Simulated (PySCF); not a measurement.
Record of a relaxation.

C₆H₄.
Bonds: C1–C2 (triple), C2–C3, C3–C4 (triple), C4–C5, C5–C6 (double). Hydrogens: H7 on C1; H8 on C5; H9, H10 on C6.

Computed by this run: PBE0-D3(BJ)/def2-SVP geometry optimisation, gas phase in PySCF 2.14.0; density fitting, grid level 1; the optimiser is geomeTRIC in internal coordinates, started from a GFN2-xTB structure with every atom displaced at random (about 0.01 Å). The frame can shift and turn from step to step; on so coarse a grid that alone can change the energy by a few meV, and forces under 0.02 eV/Å are noise.

Step 0: E = -6270.4144 eV, largest atomic force 6.776 eV/Å
```
atom  x, y, z in Å  |  force x, y, z in eV/Å
C1      3.052    1.784   -0.799   -0.479  -0.204   0.086
C2      2.069    1.109   -0.574    0.120   0.031  -0.045
C3      0.978    0.330   -0.322    4.684   3.359  -1.098
C4      0.065   -0.361   -0.088   -5.488  -3.784   1.217
C5     -1.078   -1.184    0.185    0.894   0.842  -0.186
C6     -2.340   -0.758    0.091    0.053  -0.518   0.212
H7      3.873    2.414   -1.001    0.711   0.455  -0.153
H8     -0.826   -2.183    0.504   -0.106  -0.674   0.171
H9     -2.578    0.244   -0.202   -0.124   0.754  -0.260
H10    -3.165   -1.416    0.332   -0.266  -0.261   0.057
```

Step 1: E = -6270.6142 eV, largest atomic force 1.013 eV/Å
```
atom  x, y, z in Å  |  force x, y, z in eV/Å
C1      3.036    1.809   -0.890    0.297   0.179  -0.082
C2      2.102    1.070   -0.646   -0.093  -0.018   0.049
C3      1.048    0.253   -0.359   -0.765  -0.621   0.161
C4      0.094   -0.483   -0.105    0.828   0.569  -0.135
C5     -0.976   -1.343    0.220   -0.237  -0.193   0.036
C6     -2.269   -0.978    0.175    0.006   0.137  -0.018
H7      3.871    2.452   -1.106   -0.069  -0.036   0.010
H8     -0.715   -2.368    0.524    0.022   0.100  -0.040
H9     -2.553    0.038   -0.120   -0.013  -0.097   0.015
H10    -3.066   -1.678    0.437    0.024  -0.020   0.003
```

Step 2: E = -6270.6188 eV, largest atomic force 0.184 eV/Å
```
atom  x, y, z in Å  |  force x, y, z in eV/Å
C1      3.060    1.802   -0.891   -0.038  -0.069   0.006
C2      2.117    1.072   -0.642    0.052   0.073   0.008
C3      1.054    0.262   -0.354   -0.134  -0.127   0.003
C4      0.098   -0.461   -0.102    0.051   0.172  -0.010
C5     -0.984   -1.318    0.214   -0.042  -0.089   0.006
C6     -2.285   -0.983    0.178    0.033   0.039  -0.015
H7      3.898    2.437   -1.112   -0.001   0.012  -0.003
H8     -0.709   -2.338    0.509    0.016  -0.009   0.006
H9     -2.624    0.015   -0.111    0.058   0.013  -0.002
H10    -3.051   -1.716    0.442    0.006  -0.015   0.002
```

Step 3: E = -6270.6205 eV, largest atomic force 0.194 eV/Å
```
atom  x, y, z in Å  |  force x, y, z in eV/Å
C1      3.045    1.803   -0.892   -0.104  -0.108   0.024
C2      2.104    1.071   -0.637    0.054   0.072  -0.003
C3      1.045    0.254   -0.346    0.153   0.101  -0.065
C4      0.097   -0.472   -0.093   -0.092  -0.120   0.066
C5     -0.981   -1.338    0.220    0.010   0.096  -0.040
C6     -2.272   -0.974    0.174   -0.034  -0.080   0.018
H7      3.877    2.442   -1.119    0.018   0.022  -0.005
H8     -0.712   -2.360    0.513    0.000  -0.007   0.006
H9     -2.573    0.035   -0.117    0.008   0.025  -0.001
H10    -3.058   -1.688    0.428   -0.011   0.002  -0.001
```

Step 4: E = -6270.6209 eV, largest atomic force 0.048 eV/Å
```
atom  x, y, z in Å  |  force x, y, z in eV/Å
C1      3.049    1.800   -0.893    0.015  -0.011  -0.008
C2      2.107    1.072   -0.637   -0.015   0.010   0.015
C3      1.047    0.257   -0.347    0.025   0.004  -0.026
C4      0.096   -0.467   -0.093   -0.035  -0.007   0.028
C5     -0.983   -1.332    0.218    0.005  -0.038   0.003
C6     -2.278   -0.979    0.175    0.024   0.040  -0.013
H7      3.883    2.438   -1.120   -0.003   0.004   0.001
H8     -0.710   -2.353    0.511    0.007  -0.006   0.000
H9     -2.577    0.031   -0.113   -0.035  -0.001   0.002
H10    -3.062   -1.696    0.428    0.011   0.005  -0.002
```

Step 5: E = -6270.6211 eV, largest atomic force 0.050 eV/Å
```
atom  x, y, z in Å  |  force x, y, z in eV/Å
C1      3.051    1.798   -0.893    0.044   0.017  -0.015
C2      2.109    1.071   -0.637   -0.028  -0.005   0.016
C3      1.048    0.258   -0.346   -0.032  -0.037  -0.006
C4      0.096   -0.466   -0.091    0.028   0.037   0.007
C5     -0.983   -1.330    0.218   -0.005  -0.007  -0.005
C6     -2.278   -0.977    0.174   -0.005   0.000   0.003
H7      3.885    2.436   -1.121   -0.009  -0.002   0.003
H8     -0.711   -2.352    0.511   -0.003   0.004  -0.003
H9     -2.588    0.031   -0.112    0.014  -0.005  -0.001
H10    -3.058   -1.698    0.427   -0.003  -0.002   0.001
```

Step 6: E = -6270.6212 eV, largest atomic force under 0.02 eV/Å
```
atom  x, y, z in Å  |  force x, y, z in eV/Å
C1      3.052    1.797   -0.893    0.004  -0.010  -0.003
C2      2.108    1.071   -0.636   -0.005   0.009   0.007
C3      1.048    0.257   -0.345    0.007  -0.004  -0.013
C4      0.096   -0.466   -0.090   -0.005   0.002   0.012
C5     -0.983   -1.331    0.219    0.002   0.002  -0.006
C6     -2.278   -0.976    0.174   -0.002  -0.003   0.001
H7      3.885    2.435   -1.122   -0.001   0.003   0.001
H8     -0.712   -2.353    0.510   -0.001   0.000   0.000
H9     -2.584    0.033   -0.112    0.002   0.001   0.001
H10    -3.060   -1.696    0.425   -0.001   0.000   0.000
```

Q: Summarise the path.

A: The energy falls by 4.77 kcal/mol from step 0 to step 6; nine tenths of that is first reached at step 1. It falls at every step. The largest force goes from 6.776 to under 0.02 eV/Å. Among the bonds C3≡C4 changes most, from 1.169 to 1.222 Å; the atoms move by 0.045 Å rms after alignment.

Q: Follow the three bonds and two angles with the largest change from start to end.

A: 
```json
{"step": "0", "E above end (kcal/mol)": "4.77", "largest force (eV/Å)": "6.776", "C3≡C4 (Å)": "1.169", "C6–H9 (Å)": "1.071", "C1–H7 (Å)": "1.054", "C6–C5–H8 (°)": "122.5", "C2–C1–H7 (°)": "177.0"}
{"step": "1", "E above end (kcal/mol)": "0.16", "largest force (eV/Å)": "1.013", "C3≡C4 (Å)": "1.231", "C6–H9 (Å)": "1.095", "C1–H7 (Å)": "1.076", "C6–C5–H8 (°)": "119.4", "C2–C1–H7 (°)": "179.2"}
{"step": "2", "E above end (kcal/mol)": "0.06", "largest force (eV/Å)": "0.184", "C3≡C4 (Å)": "1.224", "C6–H9 (Å)": "1.093", "C1–H7 (Å)": "1.074", "C6–C5–H8 (°)": "118.8", "C2–C1–H7 (°)": "179.4"}
{"step": "3", "E above end (kcal/mol)": "0.02", "largest force (eV/Å)": "0.194", "C3≡C4 (Å)": "1.221", "C6–H9 (Å)": "1.092", "C1–H7 (Å)": "1.074", "C6–C5–H8 (°)": "119.9", "C2–C1–H7 (°)": "179.6"}
{"step": "4", "E above end (kcal/mol)": "0.01", "largest force (eV/Å)": "0.048", "C3≡C4 (Å)": "1.222", "C6–H9 (Å)": "1.093", "C1–H7 (Å)": "1.074", "C6–C5–H8 (°)": "119.5", "C2–C1–H7 (°)": "179.7"}
{"step": "5", "E above end (kcal/mol)": "0.00", "largest force (eV/Å)": "0.050", "C3≡C4 (Å)": "1.223", "C6–H9 (Å)": "1.093", "C1–H7 (Å)": "1.075", "C6–C5–H8 (°)": "119.5", "C2–C1–H7 (°)": "179.8"}
{"step": "6", "E above end (kcal/mol)": "0.00", "largest force (eV/Å)": "under 0.02", "C3≡C4 (Å)": "1.222", "C6–H9 (Å)": "1.093", "C1–H7 (Å)": "1.074", "C6–C5–H8 (°)": "119.6", "C2–C1–H7 (°)": "179.8"}
```

What follows is the cost of the whole optimisation. Time: 21 s; peak memory 0.41 GiB. Hardware: an Arm Neoverse V1 with one thread, no GPU, on a shared host.
